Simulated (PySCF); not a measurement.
Molecule: `FC1CC1`, C3H5F.

Numbering as in the mapped SMILES `[F:1][CH:2]1[CH2:3][CH2:4]1`. Hydrogens are named by the atom that carries them. Ha(C3), Ha(C4) are cis to F1 on the ring; Hb(C3), Hb(C4) are trans to F1 on the ring.

Spin–spin couplings on one PBE0-D3(BJ)/def2-SVP geometry, PySCF 2.14, gas phase, non-relativistic, equivalent pairs averaged; isotopes ¹H; functional B3LYP.

Reference values (Hz): ³J(H(C2),Hb(C3)) = 5.9 (measured; solution (compiled); Pretsch, Buehlmann, Badertscher, Structure Determination of Organic Compounds, 4th ed., Springer 2009); ³J(H(C2),Ha(C3)) = 2.4 (measured; solution (compiled); Pretsch, Buehlmann, Badertscher, Structure Determination of Organic Compounds, 4th ed., Springer 2009); ²J(Hb(C3),Ha(C3)) = -6.7 (measured; solution (compiled); Pretsch, Buehlmann, Badertscher, Structure Determination of Organic Compounds, 4th ed., Springer 2009).

How do the couplings (Hz) change with the basis set? Times are CPU seconds on shared hosts with different chips, so compare them loosely. Far from the basis limit: 6-31G*, pcJ-0, def2-TZVP, cc-pVTZ.

## Answers


```tsv
basis set	functions	³J(H(C2),Hb(C3))	³J(H(C2),Ha(C3))	²J(Hb(C3),Ha(C3))	mean abs. error	core-s
6-31G*	66	5.9	1.0	-8.9	1.2	9.4
pcJ-0	67	5.9	2.2	-7.4	0.3	9.7
def2-TZVP	154	5.6	1.8	-5.6	0.6	25
pcJ-1	158	6.9	2.7	-7.1	0.6	14
cc-pVTZ	190	5.7	2.0	-5.6	0.6	32
aug-cc-pVTZ-J	284	7.2	2.7	-7.3	0.7	53
pcJ-2	324	7.2	2.8	-7.1	0.7	71
```

Errors compare magnitudes, without vibrational corrections, and the largest couplings weigh most in the mean. Closest: pcJ-0; furthest: 6-31G*.

The Fermi-contact term samples the wavefunction at the nucleus, which is why sets with added tight s functions (names with J) are made for couplings. Agreement of an ordinary basis with the reference is then largely a cancellation of errors.
